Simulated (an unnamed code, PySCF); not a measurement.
Highest harmonic wavenumber: HF/3-21G against CCSD(T) for 6 species with C–H bonds (cm⁻¹; each level at its own relaxed geometries; PySCF for HF/3-21G; the unnamed code for the rest; where no basis is named, def2-TZVP; correlated levels with the program's default frozen cores; DFT functionals carry a dispersion term only where D3 is named; B3LYP without a tag has the VWN-RPA local term).

```tsv
species	quantity	HF/3-21G	B3LYP/6-31G*	MP2	CCSD(T)	HF/3-21G − CCSD(T)
[C(O)H]+, singlet	highest mode	3413	3259	3236	3212	+200
[Be(Me)]+, singlet	highest mode	3238	3127	3166	3122	+117
hydrogen cyanide, singlet	highest mode	3691	3481	3462	3430	+260
[CHF2]+, singlet	highest mode	3391	3198	3196	3158	+233
Li(Me), singlet	highest mode	3136	3047	3102	3030	+106
methane, singlet	highest mode	3280	3164	3207	3150	+130
```

Over these rows HF/3-21G lies above CCSD(T) in 6 and below it in 0. Mean signed difference +174.4 cm⁻¹ (median +165.0), mean absolute 174.4 cm⁻¹. Range: +106 (Li(Me), singlet) to +260 (hydrogen cyanide, singlet); nearest: Li(Me), singlet.

Modes are matched by rank, not by symmetry. CCSD(T) is a level with limits of its own, so these are differences from it and not errors. How the rows were picked: each rests on the lowest structure that CCSD(T) found for a species, here main-group singlets alone with hydrogen on one element at most, and only if it has the bonds drawn (isomer and cluster sets apart). 8 such values of this class stand on points that pass the checks (modes over 15 cm⁻¹, clear bonding, no singlet with degenerate open orbitals and, where defined, T1 under 0.022 for singlets or 0.03 for open shells and <S²> within 0.1 of the pure value); d metals and atoms beyond krypton are not taken. For 6 of them HF/3-21G reaches like points (same bonds, angles within 12°, torsions within 30°, angle sums at three-coordinate atoms within 8°) that pass too; the other 2 are left out, so the spread may be understated. All of them are shown. Differences are taken before rounding.
